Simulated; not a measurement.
K3Sb (P6₃/mmc, No. 194) was calculated with r²SCAN+rVV10 (plane waves, PAW).

Settings: plane-wave cutoff 500 eV, 12×12×4 k mesh (along the axes of the cell as run), Fermi–Dirac smearing 0.05 eV, scalar-relativistic PAW data made under PBE.

Computed at the level's own relaxed cell.

Q: Give the computed equilibrium volume per atom, lattice parameter a, c axis length and band gap.

A: 
* **equilibrium volume per atom**: 42.02 Å³/atom
* **lattice parameter a**: 6.027 Å
* **c axis length**: 10.685 Å
* **band gap**: 0.79 eV (on the SCF k mesh)

Spin–orbit coupling is not included; with these elements it can move the gap by several tenths of an eV or more.

Computed values are for the static lattice.

Computing time: around 6 core-minutes (rough).
